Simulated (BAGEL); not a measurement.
# HNO (SMILES N=O) at FCI/STO-3G (density fitting with cc-pvqz-jkfit)

Aim: the vertical electron affinity of HNO at FCI/STO-3G (density fitting with cc-pvqz-jkfit), from 2 runs. 

Program for the calculation: BAGEL 1.2.2.

**1. The system as given**

The species is HNO (3 atoms), meant as a singlet with charge 0. As SMILES, `N=O`. The shape is that of a PBE0-D4/def2-TZVP optimisation.

Bond lengths: N1–O2 1.190 Å, N1–H3 1.063 Å. Angles: O2–N1–H3 108.9°.

**2. The energy at FCI/STO-3G (density fitting with cc-pvqz-jkfit)**

Contents of fci.json:

```json
{ "bagel" : [

{
  "title" : "molecule",
  "basis" : "sto-3g",
  "df_basis" : "cc-pvqz-jkfit",
  "angstrom" : true,
  "geometry" : [
    { "atom" : "N", "xyz" : [      -0.283700,       0.312790,      -0.117160 ] },
    { "atom" : "O", "xyz" : [       0.755300,       0.397200,       0.456500 ] },
    { "atom" : "H", "xyz" : [      -0.471600,      -0.709980,      -0.339350 ] }
  ]
},

{ "title" : "hf" },

{ "title" : "fci", "nstate" : 1, "ncore" : 2 }

]}
```

Command:

```bash
$ BAGEL_NUM_THREADS=1 BAGEL fci.json > fci.out
```

What it wrote:

```text
* using 1 threads per process

  ===============================================================
  ===============================================================

  *** Geometry ***

  { "atom" : "N", "xyz" : [     -0.536115,      0.591087,     -0.221400 ] },
  { "atom" : "O", "xyz" : [      1.427310,      0.750599,      0.862660 ] },
  { "atom" : "H", "xyz" : [     -0.891195,     -1.341668,     -0.641279 ] },

  Number of auxiliary basis functions:      263

  Since a DF basis is specified, we compute 2- and 3-index integrals:
    o Being stored without compression. Storage requirement is 0.000 GB

  Number of basis functions:       11
  Number of electrons      :       16

    * METHOD: MOLECULE                             0.04

  *** RHF ***

  === Nuclear Repulsion ===
    30.6971917102

      * DIIS with orbital gradients will be used.

  === RHF iteration (sto-3g) ===
      0       -128.02019303          0.03604166           0.00
      1       -128.04464281          0.02352270           0.00
      2       -128.05798919          0.00228080           0.00
      3       -128.05838497          0.00062902           0.00
      4       -128.05842055          0.00019860           0.00
      5       -128.05842471          0.00002082           0.00
      6       -128.05842476          0.00000383           0.00
      7       -128.05842476          0.00000060           0.00
      8       -128.05842476          0.00000007           0.00
      9       -128.05842476          0.00000002           0.00
     10       -128.05842476          0.00000001           0.00
    * SCF iteration converged.

    * Permanent dipole moment:
           (    0.059693,     0.540604,     0.095943) a.u.

    * METHOD: HF                                   0.04

  ---------------------------
        FCI calculation
  ---------------------------

  Performs exactly the same way as Knowles & Handy 1984 CPL

  o alpha-beta strings
      length:           168
  o size of the space
      determinant space:  7056
      spin-adapted space: 2520

  o single displacement lists (alpha)
      length:          2016
  o single displacement lists (beta)
      length:          2016

     guess   0:   closed 111111...            open .........

  === FCI iteration ===

      0  0      -128.05842476     6.12e-03      0.01
      1  0      -128.18293159     2.42e-03      0.01
      2  0      -128.19831378     1.10e-03      0.01
      3  0      -128.20096423     4.56e-04      0.01
      4  0      -128.20139116     1.80e-04      0.01
      5  0      -128.20146606     6.46e-05      0.01
      6  0      -128.20147569     2.82e-05      0.01
      7  0      -128.20147758     1.14e-05      0.01
      8  0      -128.20147790     4.00e-06      0.01
      9  0      -128.20147794     1.28e-06      0.01
     10  0      -128.20147794     4.19e-07      0.01
     11  0      -128.20147794     1.68e-07      0.01
     12  0      -128.20147794     6.45e-08      0.01
     13  0      -128.20147794     2.65e-08      0.01
     14  0      -128.20147794     1.49e-08      0.01
     15  0      -128.20147794     7.29e-09      0.01
     16  0      -128.20147794     2.83e-09      0.01
     17  0      -128.20147794     1.07e-09      0.01
     18  0      -128.20147794     3.88e-10      0.01
     19  0      -128.20147794     1.40e-10      0.01
    ** throwing out 1 trial vectors **
     20  0 *    -128.20147794     4.58e-11      0.01

     * ci vector, state   0, <S^2> = -0.0000
       222222...    -0.9516786223
       2222.22..     0.2109144894
       22222.2..     0.0605553557
       22222..2.     0.0605186013

    * METHOD: FCI                                  0.13

  ===============================================================
```

It took 0.32 s on 1 thread of Arm Neoverse V1, shared host.

**3. The doublet anion**

Contents of input.json:

```json
{ "bagel": [

{
  "title": "molecule",
  "basis": "sto-3g",
  "df_basis": "cc-pvqz-jkfit",
  "angstrom": true,
  "geometry": [
    { "atom": "N", "xyz": [   -0.283700,    0.312790,   -0.117160 ] },
    { "atom": "O", "xyz": [    0.755300,    0.397200,    0.456500 ] },
    { "atom": "H", "xyz": [   -0.471600,   -0.709980,   -0.339350 ] }
  ]
},
{
  "title": "hf"
},
{
  "title": "fci",
  "nstate": 1,
  "charge": -1,
  "ncore": 2,
  "nspin": 1
}

]}
```

Command:

```bash
$ BAGEL_NUM_THREADS=1 BAGEL input.json > input.out
```

What it wrote:

```text
* using 1 threads per process

  ===============================================================
  ===============================================================

  *** Geometry ***

  { "atom" : "N", "xyz" : [     -0.536115,      0.591087,     -0.221400 ] },
  { "atom" : "O", "xyz" : [      1.427310,      0.750599,      0.862660 ] },
  { "atom" : "H", "xyz" : [     -0.891195,     -1.341668,     -0.641279 ] },

  Number of auxiliary basis functions:      263

  Since a DF basis is specified, we compute 2- and 3-index integrals:
    o Being stored without compression. Storage requirement is 0.000 GB

  Number of basis functions:       11
  Number of electrons      :       16

    * METHOD: MOLECULE                             0.04

  *** RHF ***

  === Nuclear Repulsion ===
    30.6971917102

      * DIIS with orbital gradients will be used.

  === RHF iteration (sto-3g) ===
      0       -128.02019303          0.03604166           0.00
      1       -128.04464281          0.02352270           0.00
      2       -128.05798919          0.00228080           0.00
      3       -128.05838497          0.00062902           0.00
      4       -128.05842055          0.00019860           0.00
      5       -128.05842471          0.00002082           0.00
      6       -128.05842476          0.00000383           0.00
      7       -128.05842476          0.00000060           0.00
      8       -128.05842476          0.00000007           0.00
      9       -128.05842476          0.00000002           0.00
     10       -128.05842476          0.00000001           0.00
    * SCF iteration converged.

    * Permanent dipole moment:
           (    0.059693,     0.540604,     0.095943) a.u.

    * METHOD: HF                                   0.04

  ---------------------------
        FCI calculation
  ---------------------------

  Performs exactly the same way as Knowles & Handy 1984 CPL

  o alpha-beta strings
      length:           120
  o size of the space
      determinant space:  3024
      spin-adapted space: 1890

  o single displacement lists (alpha)
      length:           756
  o single displacement lists (beta)
      length:          2016

     guess   0:   closed 111111...            open ......1..

  === FCI iteration ===

      0  0      -127.82681198     7.63e-03      0.00
      1  0      -127.92465578     2.28e-03      0.00
      2  0      -127.93040415     5.77e-04      0.00
      3  0      -127.93079313     1.80e-04      0.00
      4  0      -127.93083437     7.03e-05      0.00
      5  0      -127.93083983     2.55e-05      0.00
      6  0      -127.93084047     9.54e-06      0.00
      7  0      -127.93084058     3.42e-06      0.00
      8  0      -127.93084059     1.17e-06      0.00
      9  0      -127.93084059     3.86e-07      0.00
     10  0      -127.93084059     1.26e-07      0.00
     11  0      -127.93084059     3.68e-08      0.00
     12  0      -127.93084059     9.57e-09      0.00
     13  0      -127.93084059     2.63e-09      0.00
     14  0      -127.93084059     8.34e-10      0.00
     15  0      -127.93084059     2.61e-10      0.00
     16  0 *    -127.93084059     7.81e-11      0.00

     * ci vector, state   0, <S^2> = 0.7500
       222222a..     0.9588016364
       22222aab.     0.1264868211
       22222baa.    -0.1190536911
       222ba22.a     0.0630296313
       22222.a2.     0.0592323170
       222aa22.b    -0.0554379392
       2a2222ab.     0.0518777119

    * METHOD: FCI                                  0.03

  ===============================================================
```

Wall time 0.22 s (1 thread of Arm Neoverse V1, shared host).

**4. Summary of results**

At FCI/STO-3G (density fitting with cc-pvqz-jkfit), 2 core orbitals frozen:

| quantity | value |
| --- | --- |
| singlet HNO: total energy | -128.20148 Eh |
| doublet anion: total energy | -127.93084 Eh |
| vertical electron affinity (to the doublet anion) | -7.364 eV |

What this shows: The anion lies 7.36 eV (170 kcal/mol) above the neutral: the electron isn't bound at this level, and such a value depends on the basis. Without diffuse functions anions come out too high. In a minimal basis such a difference can be off by several eV, whatever the method.
